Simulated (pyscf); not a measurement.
Structures and frequencies: ωB97X-D3(BJ)/def2-SVP in PySCF.

Q: HO–CH(F)–F + F–SiH₃ -> F–CH(F)–O–SiH₃ + HF
Surface: singlet. Broken: H–O, F–Si. Formed: O–Si, F–H. Give ΔE‡ and ΔE from ωB97X-D3(BJ)/def2-TZVP, relative to the separated reactants.

A: ΔE‡ = 33.4 kcal/mol, ΔE = +11.5 kcal/mol. ωB97M-D3(BJ)/def2-TZVP gives 33.6 kcal/mol and +12.4 kcal/mol. Zero-point energy shifts the barrier by -0.8 kcal/mol. It is a four-centre exchange, with an imaginary mode of 682i cm⁻¹. On the product side the descent ends in a complex, 4.8 kcal/mol under the separated species and 26.7 kcal/mol under the saddle at ωB97X-D3(BJ)/def2-TZVP. This is the saddle that the search found; another between the same sides may lie lower.
